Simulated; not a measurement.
Input file for the program: R-wB97X-V/def2-TZVPPD on C2H2 (SMILES C#C). Files ending in .json are basis or fitting sets from the Basis Set Exchange.

Input:
```yaml
crystal:
  periodic: [false, false, false]
  atoms:
    - {symbol: C, position_ang: [0.42229757, -0.24328049, -0.58113659]}
    - {symbol: C, position_ang: [-0.33587133, 0.00520841, 0.31109152]}
    - {symbol: H, position_ang: [1.09553213, -0.46375577, -1.37326245]}
    - {symbol: H, position_ang: [-1.00565897, 0.22474297, 1.10641608]}
basis:
  gaussian:
    orbitals: def2-TZVPPD.json
hamiltonian:
  xc: {name: wB97X-V}
scf: {lower_state_search: off}
```

Output:

```
WARN dft: RAYON_NUM_THREADS=1 ignored (pool sized by the plan → 1); use --threads N
Functional definition: wB97X-V
these checks for a lower state are left out or cut short: stability, starts, cluster_reference, orbital_swaps, neighbouring_geometries, increment
integrals: 0.02 GiB planned
466 factors; their error is unknown
integrals: 0.06 GiB planned
146 factors; integrals over basis functions are off by at most 3.0e-5 eV
mean field: 0.31 GiB planned
mean field evaluation 1: about -2102.2682 eV, gradient 3.0e1 eV
mean field evaluation 2: about -2103.6815 eV, gradient 1.7e1 eV
mean field evaluation 4: about -2104.3293 eV, gradient 7.1e-2 eV
mean field evaluation 8: about -2104.3276 eV, gradient 1.6e-3 eV
mean field -2104.32760984 eV, -77.3326132970 hartree, gradient 6.4e-6 eV, S^2 0.000000; 0 other end points of the search recorded, 0 dependent functions left out
reference -2104.32760854 eV, -77.3326132494 hartree; 7, 7 occupied and 101, 101 virtual orbitals, 466 factors
Total energy: -2104.32760854 eV, -77.3326132494 hartree
Checks for a lower state left out: stability, starts, cluster_reference, orbital_swaps, neighbouring_geometries, increment
```

The calculation finished and met its thresholds.

Cost: roughly 0.7 core-seconds.
